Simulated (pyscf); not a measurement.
`[OH][Ge]([Cl])[Cl]` [doublet] + `[H][H]` → `[Cl][Ge][Cl]` [singlet] + `[H]` [doublet] + `[OH2]`, a concerted fragmentation (doublet surface; Ge–O, H–H broken, H–O formed). PySCF, gas phase, ωB97X-D3(BJ)/def2-SVP geometries. Energies in kJ/mol from the separated reactants.

Small-basis levels: PySCF, no dispersion term, spherical d functions. AM1 to PM7: differences of heats of formation from MOPAC, which are fitted to 298 K values and so differ in kind from electronic energies by zero-point and thermal terms. Open shells are spin-unrestricted. 

```tsv
level	barrier	reaction energy
MP2/6-31G*+LANL2DZ	219.8	+186.6
PBE/6-31G*+LANL2DZ	111.2	+198.2
B3LYP/3-21G	118.3	+281.6
B3LYP/6-31G*+LANL2DZ	143.7	+204.5
M06-2X/6-31G*+LANL2DZ	157.6	+202.6
B3LYP/6-311+G**+LANL2DZ	136.3	+163.1
PM3	201.7	+495.8
ωB97M-D3(BJ)/def2-TZVP	173.4	+174.4
```

Against the last row the barrier runs from -62.3 (PBE/6-31G*+LANL2DZ) to +46.4 kJ/mol (MP2/6-31G*+LANL2DZ). ωB97M-D3(BJ)/def2-TZVP has limits of its own. On the product side the descent ends in a bound adduct (not fully relaxed), 67.6 kJ/mol under the separated species and 63.4 kJ/mol under the saddle at ωB97X-D3(BJ)/def2-TZVP. At ωB97M-D3(BJ) the saddle lies under the separated products, which points to a path from their complex (located at ωB97X-D3(BJ) alone), and parting the products costs more than the saddle. At ωB97X-D3(BJ)/def2-TZVP the barrier from the zero used here is 182.2 kJ/mol. One saddle was located; it need not be the lowest between these sides. In the def2 sets elements up to Kr have no core potential.
